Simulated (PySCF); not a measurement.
C4H8F (charge +1).
SMILES: `C[C+](C)CF`

Torsions of this conformer, `[CH3:1][C+:2]([CH3:3])[CH2:4][F:5]`: C1–C2–C4–F5 -179°.

The closed-shell ground state was solved at several levels (PySCF, density fitting, gas phase, non-relativistic). The structure is a single PBE0-D3(BJ)/def2-SVP conformer in the gas phase; no vibrational or solvent corrections.

```json
{"level": "PBE0/IGLO-III", "basis functions": "255", "HOMO (eV)": "-15.58", "LUMO (eV)": "-8.80", "gap (eV)": "6.78"}
{"level": "PBE0/cc-pVDZ", "basis functions": "110", "HOMO (eV)": "-15.40", "LUMO (eV)": "-8.77", "gap (eV)": "6.63"}
{"level": "PBE0/aug-cc-pVDZ", "basis functions": "187", "HOMO (eV)": "-15.57", "LUMO (eV)": "-8.78", "gap (eV)": "6.79"}
{"level": "PBE0/cc-pVTZ", "basis functions": "262", "HOMO (eV)": "-15.55", "LUMO (eV)": "-8.78", "gap (eV)": "6.77"}
```

Q: Estimate the row for PBE0/pcSseg-0, a basis of 61 functions; the other rows only guide the guess.

A: HOMO -15.43 eV, LUMO -9.17 eV, gap 6.26 eV.

Q: How much does the basis alone move the frontier levels among the 5 PBE0 rows (the withheld one included)?

A: The HOMO by 0.18 eV and the LUMO by 0.40 eV. By rising basis size (HOMO, LUMO in eV): pcSseg-0 -15.43, -9.17; cc-pVDZ -15.40, -8.77; aug-cc-pVDZ -15.57, -8.78; IGLO-III -15.58, -8.80; cc-pVTZ -15.55, -8.78.

Wall time of the runs with 13 atoms in the input: PBE0/pcSseg-0 NMR shielding, 3.1 s; PBE0/cc-pVDZ NMR shielding, 6.5 s; PBE0/aug-cc-pVDZ NMR shielding, 14 s; PBE0/IGLO-III NMR shielding, 20 s; PBE0/cc-pVTZ NMR shielding, 22 s. They ran on one thread (processor not recorded). The times give a sense of scale, and aren't a controlled comparison.
